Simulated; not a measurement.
Pulling on the P1–H2 bond in PH (multiplicity 3 held). Energies count from the point at 1.429 Å.


Unrestricted levels (U-) break spin symmetry where that is lower. Active spaces are followed from rest. Curves can end on different states.

Correlated levels freeze the cores.

Run with an electronic-structure code (Gaussian orbitals). Values without a source in brackets are computed.

U-PBE/cc-pV(T+d)Z gives 74.86 kcal/mol for the energy at R = 5.714 Å.

### Question
How do the other levels lie against it? Give each less PBE: U-r2SCAN/cc-pV(T+d)Z, U-B3LYP/cc-pV(T+d)Z, U-wB97X-V/cc-pV(T+d)Z, U-MP2/cc-pV(T+d)Z, U-CCSD(T)/cc-pV(T+d)Z, SC-NEVPT2 on CASSCF(6,5)/cc-pV(T+d)Z, FIC-MRCISD+Q on CASSCF(6,5)/cc-pV(T+d)Z.

### Answer
U-r2SCAN/cc-pV(T+d)Z 0.46; U-B3LYP/cc-pV(T+d)Z 2.17; U-wB97X-V/cc-pV(T+d)Z 1.91; U-MP2/cc-pV(T+d)Z -8.76; U-CCSD(T)/cc-pV(T+d)Z -4.38; SC-NEVPT2 on CASSCF(6,5)/cc-pV(T+d)Z -7.84; FIC-MRCISD+Q on CASSCF(6,5)/cc-pV(T+d)Z -4.48 kcal/mol. 3 of 7 lie above PBE; the widest gap is to U-MP2/cc-pV(T+d)Z.

Doubts at one or more of the structures used: a spin-contaminated determinant (U-PBE/cc-pV(T+d)Z, U-r2SCAN/cc-pV(T+d)Z, U-B3LYP/cc-pV(T+d)Z, U-wB97X-V/cc-pV(T+d)Z, U-MP2/cc-pV(T+d)Z, U-CCSD(T)/cc-pV(T+d)Z).

The program is an electronic-structure code.
